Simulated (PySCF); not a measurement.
**BH3F− (SMILES [BH3-]F) at 3 levels**

Wanted: a comparison of 3 runs (B2PLYP/STO-6G, CCSDT/STO-6G, FCI/STO-6G) of BH3F−. 

The calculation is run with PySCF 2.14.0.

2 further runs of the same task are left out: 2 set aside as unsound or not needed.

**1. The structure to begin with**

BH3F− has 5 atoms, charge -1, and is taken as a singlet. SMILES: `[BH3-]F`. The B1–H5 distance was set to 2.702 Å, away from the relaxed value. At this shape a bond of the SMILES string is far longer than usual.

Bond lengths: B1–F2 1.447 Å, B1–H3 1.227 Å, B1–H4 1.228 Å. Angles: F2–B1–H3 108.4°, F2–B1–H4 108.4°, H3–B1–H4 110.7°.

**2. A single-point energy at B2PLYP/STO-6G (run 1)**

run.py

```python
from pyscf import gto, dft, mp

molecule = gto.Mole()
molecule.atom = '''
B   -0.705162  -1.226432   0.349812
F    0.186138  -1.973622   1.210672
H   -1.736752  -0.991502   0.971802
H   -0.943972  -1.907002  -0.643838
H    0.522090   1.075700  -0.353640
'''
molecule.spin = 0
molecule.basis = 'sto-6g'
molecule.verbose = 3
molecule.max_memory = 1860
molecule.charge = -1
molecule.build()

ks = dft.RKS(molecule, xc='0.53*HF + 0.47*B88, 0.73*LYP')
ks.grids.level = 5
ks.conv_tol = 1e-10
ks.kernel()
if not ks.converged:
    ks = ks.newton().run(ks.mo_coeff, ks.mo_occ)

pt = mp.MP2(ks, frozen=2).run()
e_tot = ks.e_tot + 0.27 * pt.e_corr
print('PT2 part  %.8f' % (0.27 * pt.e_corr))
print(f'total energy: {e_tot:.8f} hartree')
```

On the command line:

```bash
$ OMP_NUM_THREADS=1 python run.py
```

Standard output:

```text
converged SCF energy = -125.434530135465
E(RMP2) = -125.58335736159  E_corr = -0.148827226124955
E(SCS-RMP2) = -125.601493325258  E_corr = -0.16696318979293
PT2 part  -0.04018335
total energy: -125.47471349 hartree
```

Wall time 3.6 s (1 thread of AMD EPYC 7R43 (Zen 3), shared host); peak memory 0.17 GiB.

**3. The energy at CCSDT/STO-6G (run 2)**

run.py

```python
from pyscf import gto, scf, cc

mol = gto.Mole()
mol.atom = '''
B       -0.705162      -1.226432       0.349812
F        0.186138      -1.973622       1.210672
H       -1.736752      -0.991502       0.971802
H       -0.943972      -1.907002      -0.643838
H        0.522090       1.075700      -0.353640
'''
mol.max_memory = 1860
mol.basis = 'sto-6g'
mol.verbose = 3
mol.charge = -1
mol.build()

calc0 = scf.RHF(mol)
calc0.conv_tol = 1e-10
calc0.kernel()
if not calc0.converged:
    calc0 = calc0.newton().run(calc0.mo_coeff, calc0.mo_occ)

mycc = cc.CCSDT(calc0, frozen=2)
mycc.kernel()
etot = mycc.e_tot
print('Final energy', etot)
```

On the command line:

```bash
$ OMP_NUM_THREADS=1 python run.py
```

Standard output:

```text
converged SCF energy = -124.985917522069
_make_eris_incore_RCCSDT

WARN: A large `blksize` is being used, which may cause large memory consumption
      for storing contraction intermediates. If memory is sufficient, consider using
      `pyscf.cc.rccsdt_highm.RCCSDT` instead.

RCCSDT converged
E(RCCSDT) = -125.1226804938423   E_corr = -0.1367629717730287
E_corr(same-spin) = -0.00768954956476719
E_corr(oppo-spin) = -0.129073422208261
Final energy -125.12268049384231
```

It took 1.3 s on 1 thread of AMD EPYC 7R43 (Zen 3), shared host; peak memory 0.1 GiB.

**4. A single-point energy at FCI/STO-6G (run 3)**

job.py

```python
from pyscf import gto, scf, mcscf
from pyscf import fci

mol = gto.M(
    atom='''
B   -0.705162  -1.226432   0.349812
F    0.186138  -1.973622   1.210672
H   -1.736752  -0.991502   0.971802
H   -0.943972  -1.907002  -0.643838
H    0.522090   1.075700  -0.353640
''',
    verbose=3,
    max_memory=1860,
    basis='sto-6g',
    charge=-1,
)

mf = scf.RHF(mol)
mf.conv_tol = 1e-10
mf.kernel()
if not mf.converged:
    mf = mf.newton().run(mf.mo_coeff, mf.mo_occ)

cas = mcscf.CASCI(mf, mf.mo_coeff.shape[-1] - 2, (mol.nelec[0] - 2, mol.nelec[1] - 2))  # full CI above the frozen core
cas.fcisolver = fci.direct_spin0.FCI(mol)  # even spin states alone
cas.kernel()
print('<S^2> = %.4f' % cas.fcisolver.spin_square(cas.ci, cas.ncas, cas.nelecas)[0])
e_final = cas.e_tot
print('Final energy', e_final)
```

On the command line:

```bash
$ OMP_NUM_THREADS=1 python job.py
```

Standard output:

```text
converged SCF energy = -124.985917522069
CASCI E = -125.122317458961  E(CI) = -43.6351797216371  S^2 = 0.0000000
<S^2> = 0.0000
Final energy -125.12231745896125
```

Run time: 1.6 s. Hardware: 1 thread of AMD EPYC 7R43 (Zen 3), shared host; peak memory 0.14 GiB.

**5. The series**

```csv
run,level,integration grid,energy (Eh),HOMO energy (eV),LUMO energy (eV),HOMO–LUMO gap (eV),wall time
1,B2PLYP/STO-6G,5,-125.474713,4.67,10.59,5.92,3.6 s
2,CCSDT/STO-6G,–,-125.122680,3.44,12.74,9.30,1.3 s
3,FCI/STO-6G,–,-125.122317,3.44,12.74,9.30,1.6 s
```

**6. What came out**

| quantity | value |
| --- | --- |
| run 3: total energy | -125.12232 Eh |
| run 3: HOMO energy (Hartree–Fock orbitals) | 3.44 eV |
| run 3: LUMO energy (Hartree–Fock orbitals) | 12.74 eV |
| run 3: HOMO–LUMO gap (to an unbound level, set by the basis) | 9.30 eV |
| run 3: correlation energy (2 core orbitals frozen) | -136.4 mEh |

Against full CI in this basis: CCSDT -0.4 mEh. In runs 1, 2, 3 the HOMO lies above zero, so the outermost electron may be held by the basis alone. In runs 1, 2, 3 the basis is minimal, so the values are rough. All runs together took 6.5 s, the longest 3.6 s.
